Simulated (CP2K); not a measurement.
# C3H6N2O (SMILES N/C=C(\N)C=O) at GFN2-xTB

What is the vertical ionisation energy of C3H6N2O at GFN2-xTB? 

Program for the calculation: CP2K 2026.2.

4 further runs of the same task are left out: 1 that didn't finish, 3 set aside as unsound or not needed.

**1. The molecule**

C3H6N2O has 12 atoms, charge 0, and is taken as a singlet. SMILES: `N/C=C(\N)C=O`. Geometry: a rough force-field guess. This is one conformer, not always the lowest.

Bond lengths: N1–C2 1.409 Å, C2–C3 1.328 Å, C3–N4 1.455 Å, C3–C5 1.498 Å, C5–O6 1.249 Å, N1–H7 1.005 Å, N1–H8 1.020 Å, C2–H9 1.122 Å, N4–H10 0.952 Å, N4–H11 1.039 Å, C5–H12 1.107 Å. Some angles: N1–C2–C3 124.9°, C2–C3–N4 125.4°, C2–C3–C5 118.9°, N4–C3–C5 115.5°, C3–C5–O6 124.0°, N1–C2–H9 115.1°, C3–C2–H9 119.9°, C2–N1–H7 110.0°, C2–N1–H8 106.6°, C3–N4–H10 113.4°.

**2. Energy and gradient at GFN2-xTB**

The input, molecule.xyz:

```xyz
12

N     -1.096600    -1.659400     0.238200
C     -0.793700    -0.298400     0.439300
C      0.239700     0.337300    -0.100200
N      1.289600    -0.282300    -0.894800
C      0.445200     1.785800     0.221300
O     -0.279100     2.438100     1.001900
H     -0.808500    -1.944100    -0.681900
H     -2.106800    -1.751000     0.341500
H     -1.478800     0.243100     1.143300
H      2.152600     0.087200    -0.734300
H      1.202700    -1.295300    -0.682900
H      1.310600     2.284000    -0.257300
```

The input, run.inp:

```
&global
 project_name run
 run_type ENERGY_FORCE
 print_level MEDIUM
&end global

&force_eval
 method QUICKSTEP
 &dft
  # Quickstep
  &qs
   method XTB
   eps_default 1.0E-10
   &xtb
    gfn_type TBLITE
    &tblite
     method GFN2
    &end tblite
    check_atomic_charges F
   &end xtb
  &end qs
  # cluster boundary conditions
  &poisson
   periodic NONE
   poisson_solver ANALYTIC
  &end poisson
  # SCF settings
  &scf
   scf_guess ATOMIC
   eps_scf 1.0E-07
   max_scf 150
   added_mos 4
   &diagonalization
    algorithm STANDARD
   &end diagonalization
   &mixing
    method DIRECT_P_MIXING
    alpha 0.4
   &end mixing
   &smear ON
    method FERMI_DIRAC
    electronic_temperature [K] 300
   &end smear
  &end scf
  &print
   &moments
    periodic F
    reference COM
    max_moment 1
   &end moments
   &mo ON
    energies T
    occupation_numbers T
    ndigits 6
    &each
     qs_scf 0
    &end each
    add_last NUMERIC
   &end mo
   &hirshfeld OFF
   &end hirshfeld
  &end print
 &end dft
 &subsys
  # box in angstrom
  &cell
   abc 12.3 12.4 10
   periodic NONE
  &end cell
  &topology
   coord_file_name molecule.xyz
   coord_file_format XYZ
   &center_coordinates
   &end center_coordinates
  &end topology
 &end subsys
 &print
  &forces ON
  &end forces
 &end print
&end force_eval
```

The run is started by

```sh
OMP_NUM_THREADS=1 cp2k.psmp run.inp > run.out
```

The program printed:

```text
CP2K| version string:                                       CP2K version 2026.2
[...]
 GLOBAL| Method name                                                        CP2K
[...]
 GLOBAL| Run type                                                   ENERGY_FORCE
[...]
                             - Atoms:                                         12
[...]
                             - Spherical basis functions:                     30
[...]
 Number of electrons:                                                         34
[...]
  *** SCF run converged in    17 steps ***
[...]
  Fermi energy:                                                -0.30974727686864
[...]
 TB_DIPOLE| Moment [Debye]          0.22936588      -3.78405217      -1.57024969
 TB_DIPOLE| Derivative [a.u.]       0.00000000       0.00000000       0.00000000
[...]
 ENERGY| Total FORCE_EVAL ( QS ) energy [hartree]            -19.320724477311003
 FORCES| Atomic forces [hartree/bohr]
 FORCES|   Atom     x               y               z               |f|
 FORCES|      1 -1.36369539E-02  2.47644832E-02  3.57746317E-03   2.84963925E-02
 FORCES|      2 -2.86452895E-02 -1.35202486E-02  1.74465325E-02   3.61625666E-02
 FORCES|      3  4.88101863E-02  3.70919293E-02 -6.55146509E-03   6.16536065E-02
 FORCES|      4 -8.74745783E-02 -3.38427295E-02  7.85000263E-03   9.41209580E-02
 FORCES|      5 -3.21698503E-02  5.43961886E-03  2.94543572E-02   4.39550666E-02
 FORCES|      6  2.89993880E-02 -2.77192610E-02 -3.40920273E-02   5.26458760E-02
 FORCES|      7  2.90522713E-03 -6.72732898E-03 -4.13073786E-03   8.41191388E-03
 FORCES|      8  6.66427843E-03 -9.06784864E-03  8.11291185E-04   1.12825830E-02
 FORCES|      9  1.55930235E-02 -8.43756930E-03 -1.70162277E-02   2.45741116E-02
 FORCES|     10  4.95206316E-02  1.99130994E-02  1.06259335E-02   5.44218241E-02
 FORCES|     11  1.25920779E-02  1.73701686E-02 -7.70407910E-03   2.27955263E-02
 FORCES|     12 -3.15814093E-03 -5.26431333E-03 -2.71043129E-04   6.14494209E-03
 FORCES| Sum     5.98479599E-17  1.82145965E-17 -1.34874750E-16
[...]
```

Wall time 0.2 s (1 thread of Arm Neoverse V2, shared host).

**3. The doublet cation at the same level**

molecule.xyz is that of step 2.

The input, mol.inp:

```
&GLOBAL
  PROJECT_NAME mol
  RUN_TYPE ENERGY_FORCE
  PRINT_LEVEL MEDIUM
&END
&FORCE_EVAL
  METHOD QUICKSTEP
  &DFT
    CHARGE 1
    MULTIPLICITY 2
    SPIN_POLARIZED T
    ! Quickstep
    &QS
      METHOD XTB
      EPS_DEFAULT 1.0E-10
      &XTB
        GFN_TYPE TBLITE
        &TBLITE
          METHOD GFN2
        &END
        CHECK_ATOMIC_CHARGES F
      &END
    &END
    ! no periodic images
    &POISSON
      PERIODIC NONE
      POISSON_SOLVER ANALYTIC
    &END
    ! self-consistent field
    &SCF
      SCF_GUESS ATOMIC
      EPS_SCF 1.0E-07
      MAX_SCF 150
      ADDED_MOS 8
      &DIAGONALIZATION
        ALGORITHM STANDARD
      &END
      &MIXING
        METHOD DIRECT_P_MIXING
        ALPHA 0.4
      &END
      &SMEAR ON
        METHOD FERMI_DIRAC
        ELECTRONIC_TEMPERATURE [K] 300
      &END
    &END
    ! extra output
    &PRINT
      &MOMENTS
        PERIODIC F
        REFERENCE COM
        MAX_MOMENT 1
      &END
      &MO ON
        ENERGIES T
        OCCUPATION_NUMBERS T
        NDIGITS 6
        &EACH
          QS_SCF 0
        &END
        ADD_LAST NUMERIC
      &END
      &HIRSHFELD OFF
      &END
    &END
  &END
  ! atoms, cell and kinds
  &SUBSYS
    &CELL
      ABC 12.3 12.4 10
      PERIODIC NONE
    &END
    &TOPOLOGY
      COORD_FILE_NAME molecule.xyz
      COORD_FILE_FORMAT XYZ
      &CENTER_COORDINATES
      &END
    &END
  &END
  &PRINT
    &FORCES ON
    &END
  &END
&END
```

The run is started by

```sh
OMP_NUM_THREADS=1 cp2k.psmp -i mol.inp > mol.out 2>&1
```

The program printed:

```text
CP2K| version string:                                       CP2K version 2026.2
[...]
 GLOBAL| Method name                                                        CP2K
[...]
 GLOBAL| Run type                                                   ENERGY_FORCE
[...]
                             - Atoms:                                         12
[...]
                             - Spherical basis functions:                     30
[...]
 Number of electrons:                                                         17
[...]
  *** SCF run converged in    34 steps ***
[...]
  Fermi energy:                                                -0.59953808798111
[...]
 TB_DIPOLE| Moment [Debye]          0.49210401      -5.13140942      -2.09391876
 TB_DIPOLE| Derivative [a.u.]       0.00000000       0.00000000       0.00000000
[...]
 ENERGY| Total FORCE_EVAL ( QS ) energy [hartree]            -18.839670036108608
 FORCES| Atomic forces [hartree/bohr]
 FORCES|   Atom     x               y               z               |f|
 FORCES|      1 -1.30899438E-02  6.93996572E-02 -6.72101427E-03   7.09424491E-02
 FORCES|      2 -5.59914917E-02 -6.10165094E-02  2.52993078E-02   8.65916655E-02
 FORCES|      3  8.43723058E-02  2.33296370E-02 -3.96557457E-02   9.61016968E-02
 FORCES|      4 -1.05976448E-01 -2.17959156E-02  4.93874794E-02   1.18933564E-01
 FORCES|      5 -3.68307548E-02  4.00162134E-02  3.80189401E-02   6.63569261E-02
 FORCES|      6  3.96590095E-02 -4.39413013E-02 -4.52799042E-02   7.45247926E-02
 FORCES|      7  7.28857206E-03 -1.46677449E-02 -3.90022414E-03   1.68367982E-02
 FORCES|      8  3.77940783E-03 -1.42489101E-02  8.10121322E-03   1.68209696E-02
 FORCES|      9  1.51227751E-02 -7.59981078E-03 -1.16210492E-02   2.05305683E-02
 FORCES|     10  5.37914740E-02  2.42037711E-02 -5.93137290E-04   5.89889568E-02
 FORCES|     11  1.14981429E-02  1.16250777E-02 -1.37718246E-02   2.13778594E-02
 FORCES|     12 -3.62304852E-03 -5.30416407E-03  7.35958923E-04   6.46546770E-03
 FORCES| Sum     3.75133952E-16 -2.40259201E-16  1.44632570E-16
[...]
```

Run time: 0.28 s. Hardware: 1 thread of Arm Neoverse V2, shared host.

**4. Outcome**

Level: GFN2-xTB.

| quantity | value |
| --- | --- |
| singlet C3H6N2O: total energy | -19.32072 Eh |
| singlet C3H6N2O: dipole moment (from atomic charges alone) | 4.10 D |
| singlet C3H6N2O: HOMO energy | -9.89 eV |
| singlet C3H6N2O: LUMO energy | -7.55 eV |
| singlet C3H6N2O: HOMO–LUMO gap | 2.34 eV |
| singlet C3H6N2O: largest force on an atom | 4.840 eV/Å |
| doublet cation: total energy | -18.83967 Eh |
| doublet cation: HOMO energy (highest over α and β) | -16.40 eV |
| doublet cation: LUMO energy (lowest over α and β) | -16.23 eV |
| doublet cation: largest force on an atom | 6.116 eV/Å |
| vertical ionisation energy (to the doublet cation) | 13.090 eV |

In words: Removing an electron at fixed nuclei costs 13.09 eV (302 kcal/mol). The largest force (singlet C3H6N2O) is 4.84 eV/Å: the shape isn't a stationary point for this species at this level. xTB total energies overstate such differences by several eV unless an empirical shift is taken off; none is applied here. The dipole (singlet C3H6N2O) comes from point charges on the atoms alone, without atomic dipoles, so it is partial.
